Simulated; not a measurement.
Input file:

```yaml
crystal:
  periodic: [false, false, false]
  atoms:
    - {symbol: C, position_ang: [0.000000, 0.000000, 0.044733]}
    - {symbol: C, position_ang: [0.000000, 0.000000, -1.155483]}
    - {symbol: H, position_ang: [0.000000, 0.000000, 1.110750]}
basis:
  gaussian: {orbitals: 6-31G}
magnetization: {spin_polarized: true, initial_magnetization: 1}
hamiltonian: {xc: {name: PBE}}
correlation: {method: bccd, electrons: outside_noble_gas}
accuracy: high
```

```sh
$ dft run in.yaml --threads 1 --pin off --events-out ev --progress --plain --max-ram 2393MiB
```

Log:

```
456 factors; integrals over basis functions are off by at most 2.4e-9 eV
mean field evaluation 1: about -2078.2653 eV, gradient 2.3e1 eV
mean field evaluation 2: about -2078.2610 eV, gradient 2.4e1 eV
mean field evaluation 4: about -2078.3667 eV, gradient 2.3e1 eV
mean field evaluation 8: about -2081.2637 eV, gradient 1.1e-1 eV
mean field evaluation 16: about -2081.2639 eV, gradient 1.2e-5 eV
mean field evaluation 32: about -2080.3493 eV, gradient 1.5e0 eV
mean field evaluation 64: about -2081.2604 eV, gradient 1.9e-1 eV
mean field -2081.26385911 eV, -76.4850360910 hartree, gradient 3.6e-8 eV, S^2 0.772470; 7 other end points of the search recorded, 0 dependent functions left out
2 core orbitals not correlated: weight in the atoms' cores, before any rotation towards them, 1.000 or more for the frozen orbitals, at most 0.000 for the correlated occupied ones
reference -2070.92897671 eV, -76.1052361680 hartree; 5, 4 occupied and 13, 14 virtual orbitals, 456 factors
second order -4.64939166 eV of doubles, -0.19445956 eV of singles
cycle   1  -4.72047069 eV  change    1.2e-1 eV  update   7.2e-2
cycle   2  -4.90839301 eV  change   -1.9e-1 eV  update   3.2e-2
cycle   3  -5.03429008 eV  change   -1.3e-1 eV  update   2.0e-2
...
cycle  20  -5.07175167 eV  change   -8.8e-9 eV  update   4.0e-8
cycle  21  -5.07175173 eV  change   -5.1e-8 eV  update   2.5e-8
cycle  22  -5.07175030 eV  change    1.4e-6 eV  update   2.0e-7
cycle  23  -5.07175009 eV  change    2.1e-7 eV  update   1.0e-7
cycle  24  -5.07174983 eV  change    2.6e-7 eV  update   4.6e-8
cycle  25  -5.07174978 eV  change    5.0e-8 eV  update   2.1e-8
cycle  26  -5.07174977 eV  change    7.4e-9 eV  update   9.5e-9
cycle  27  -5.07174977 eV  change    2.2e-9 eV  update   4.1e-9
cycle  28  -5.07174977 eV  change  -1.1e-10 eV  update   1.9e-9
cycle  29  -5.07174977 eV  change  -2.5e-11 eV  update  6.9e-10
Total energy: -2076.00072648 eV, -76.2916195343 hartree
```

Ran on 1 thread of Intel Xeon, shared host: 2.6 s wall, 0.16 GiB peak host memory.
